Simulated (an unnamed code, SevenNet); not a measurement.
Elastic constant C33 (GPa) of solids drawn from the class of oxides, at two levels: the machine-learned potential SevenNet-l3i5 (trained on PBE and PBE+U data), and PBE (PAW; the unnamed code).

```json
[
 {"solid": "stishovite (SiO2)", "SevenNet-l3i5": "661", "PBE": "690", "shift (%)": "+4.4"},
 {"solid": "A-type hexagonal La2O3", "SevenNet-l3i5": "127", "PBE": "129", "shift (%)": "+1.6"},
 {"solid": "rutile TiO2", "SevenNet-l3i5": "456", "PBE": "473", "shift (%)": "+3.7"},
 {"solid": "rutile SnO2", "SevenNet-l3i5": "359", "PBE": "377", "shift (%)": "+5.0"},
 {"solid": "anatase TiO2 (metastable phase)", "SevenNet-l3i5": "193", "PBE": "190", "shift (%)": "-1.6"},
 {"solid": "corundum (α-Al2O3)", "SevenNet-l3i5": "448", "PBE": "452", "shift (%)": "+0.9"}
]
```

The shifts run from -1.6 % to +5.0 %, with a median of +2.7 %.

Over all 6 rows PBE is the larger in 5.

The unnamed code's runs of these crystals have no spin polarisation.

Spin–orbit coupling is left out, also for the solids with elements from indium on (A-type hexagonal La2O3, rutile SnO2); its size isn't shown.

Each level is taken at its own relaxed cell. The unnamed code's density-functional and Hartree–Fock values are scalar-relativistic unless marked +SOC, with PAW data made under PBE.
